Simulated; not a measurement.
A made-up structure of C$_{3}$H$_{2}$F, doublet:

```xyz
6
angstrom
F 0.9838 -1.6937 0.5053
C 0.0843 -0.8648 0.0848
C -1.0395 -0.5131 -0.4012
C -0.1238 0.6479 -0.0887
H -1.1744 -1.5502 -0.5740
H -0.3031 1.2606 0.7961
```

It is relaxed with PBE-D4/def2-SVP and then PBE0-D4/def2-TZVP. Atoms count as bonded within 1.22 times the sum of their covalent radii (H–H: 0.88 Å). The end point is not checked to be a true minimum.

Task: Does its bonding change? (Judge from chemistry; the calculation decides.)

Result: Computed: No: no bond forms or breaks.

Where it ends: The first stage lowers the energy by 2.81 eV in 17 steps. It ends as C₃H₂F ([F][C]1[CH][CH]1):
```xyz
6
angstrom
F 1.2541 -1.5895 0.6709
C 0.2999 -0.8413 0.2028
C -0.8792 -0.7985 -0.3557
C -0.1261 0.4684 -0.0253
H -1.7428 -1.2356 -0.8214
H -0.3786 1.2832 0.6511
```

Labels in which every atom is bracketed show which atoms are joined, not bond orders.

For scale, one of the runs: PBE0-D4/def2-TZVP relaxation, 136 basis functions, launched by `dft run in.yaml --threads 2 --pin off --events-out ev --progress --plain --max-ram 4352MiB`. The run took about 23 s on 2 CPU threads of an Arm Neoverse V2 (shared host).
